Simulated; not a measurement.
Two isomers of C3H4FNO: A = `C=C(F)C(=N)O`, B = `N#CCOCF`.

Program: an electronic-structure code. Geometries: PBE0-D4/def2-TZVP. ΔE: electronic, gas phase. CBS: MP2 limit from def2 TZ/QZ plus the TZ coupled-cluster correction, frozen cores. DFT in def2-TZVPP. B3LYP here is the variant with VWN-RPA as its local correlation; programs differ in this. One conformer a species, not always the lowest.

Question: Which is lower in electronic energy at CCSD(T)/CBS, and by how much? (Estimate.)

Answer: The calculation gave: A, by 16.1 kJ/mol.

Question: Give E(B) − E(A) in kJ/mol with PBE-D4, B3LYP-D4, CCSD(T)/def2-TZVPP, ωB97M-V, MP2/def2-TZVPP, r2SCAN-D4, PBE0-D4. (An estimate is asked.)

Answer: Computed: PBE-D4 42.6, B3LYP-D4 26.7, CCSD(T)/def2-TZVPP 8.9, ωB97M-V 22.2, MP2/def2-TZVPP 3.5, r2SCAN-D4 40.0, PBE0-D4 36.0. None reverses the order clearly.

Largest T1 diagnostic: 0.014.

From PBE to PBE0 (25 % exact exchange), in def2-TZVPP and without D4, E(B) − E(A) moves by −6.2 kJ/mol. The D4 term adds +4.3 kJ/mol with B3LYP and +2.2 kJ/mol with PBE0; it sums over pairs of atoms, weighted by their polarisabilities, and B3LYP, whose exchange is more repulsive, gets the larger term.

Wall-clock times of runs on species here (10 atoms): PBE-D4/def2-TZVPP single point (2 runs), 1.8 to 1.9 s each; CCSD(T)/def2-TZVPP single point (2 runs), 2.5 min each. They ran on 4 threads of Arm Neoverse V2. The hosts were shared with other jobs. The program was a development build.
